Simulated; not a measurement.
Input:

Input:
```yaml
crystal:
  periodic: [false, false, false]
  atoms:
    - {symbol: Si, position_ang: [0.00522298, 0.00088878, 0.13274662]}
    - {symbol: H, position_ang: [-0.03423424, 1.08488138, -0.93662313]}
    - {symbol: H, position_ang: [-0.03888754, -1.09732424, -0.92182957]}
basis:
  gaussian:
    orbitals: def2-TZVP
hamiltonian:
  xc: {name: r2SCAN}
relax: {f_tol: 0.003, max_steps: 100}
```

Task: Which total energy does the run end on?

Result: -290.57803 Eh (r2SCAN/def2-TZVP). The basis has 49 functions.
